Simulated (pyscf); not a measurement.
**Concerted fragmentation: boric acid (HO–B(OH)–OH) + H atom (H•) → O=B–OH + water (H₂O) + H atom (H•)**

Gas phase, doublet surface, charge 0. Bonds broken: O1–H8, B2–O3. Bonds formed: O3–H6. Single points on ωB97X-D3(BJ)/def2-SVP structures (PySCF, gas phase). MP2 and CC: frozen core, UHF for open shells. ΔMP2 is the change of the MP2 total energy from the triple- to the quadruple-zeta basis.

Transition state (Å):

```xyz
8

O     -0.9600     0.6336     1.4818
B     -0.8515     0.1894     0.3125
O      0.4503    -0.9629     0.2330
O     -1.3690     0.2884    -0.9396
H      1.2308    -0.5998    -0.2140
H      0.6448    -0.9162     1.2187
H     -1.1820    -0.4632    -1.5100
H      0.2885    -0.2295     2.4729
```

One imaginary mode, 268i cm⁻¹; descent along it reached the two sides named, in the forms told below.

```tsv
bond	change	reactant side (Å)	saddle	product side
O1–H8	breaks	0.962	1.813	4.1
B2–O3	breaks	1.380	1.740	3.2
O3–H6	forms	3.9	1.006	0.966
```

Electronic energies relative to the separated reactants (kJ/mol):

```
level                             barrier  reaction energy  reverse barrier
--------------------------------  -------  ---------------  ---------------
ωB97X-D3(BJ)/def2-TZVP              229.8           +234.2             -4.4
PBE/def2-TZVP                       194.1           +217.9            -23.9
r²SCAN/def2-TZVP                    202.5           +237.3            -34.8
B3LYP-D3(BJ)/def2-TZVP              205.8           +222.6            -16.8
PBE0-D3(BJ)/def2-TZVP               220.4           +239.9            -19.5
M06-2X/def2-TZVP                    236.4           +244.7             -8.4
ωB97M-D3(BJ)/def2-TZVP              224.5           +229.3             -4.9
HF/def2-TZVP                        301.5           +239.6             61.9
MP2/def2-QZVPP                      233.4           +220.7             12.6
CCSD/def2-TZVPP                     242.3           +231.9             10.4
CCSD(T)/def2-TZVPP                  231.4           +228.3              3.1
CCSD(T)/def2-TZVPP + ΔMP2(QZVPP)    229.4           +226.0              3.4
```

With CCSD(T)/def2-TZVPP + ΔMP2(QZVPP) energies and thermal terms (ideal gas, 1 atm, RRHO with modes under 100 cm⁻¹ raised to 100, one conformer, R ln 2 for chiral ones without a mode under 150 cm⁻¹), in kJ/mol:

```csv
T (K),ΔH‡,ΔG‡,ΔH,ΔG
298,224.9,248.5,+213.6,+165.5
600,223.5,272.9,+213.2,+116.4
900,222.1,297.9,+209.6,+68.8
1200,220.9,323.4,+205.1,+22.5
```

On the product side the descent ends in a bound adduct (not fully relaxed), 46.3 kJ/mol under the separated species and 41.9 kJ/mol under the saddle at ωB97X-D3(BJ)/def2-TZVP. At ωB97X-D3(BJ)/def2-TZVP, PBE, r²SCAN, B3LYP-D3(BJ), PBE0-D3(BJ), M06-2X, ωB97M-D3(BJ) the saddle lies under the separated products, which points to a path from their complex (located at ωB97X-D3(BJ) alone), and parting the products costs more than the saddle. The same reactants have a lower exit, to H₂O + [HO–B–OH]• (barrier +162.7 kJ/mol at ωB97M-D3(BJ)/def2-TZVP, against +224.5 kJ/mol here). One saddle was located; it need not be the lowest between these sides. The CCSD(T) − MP2 part came from the unnamed code, without density fitting, on the same reference.
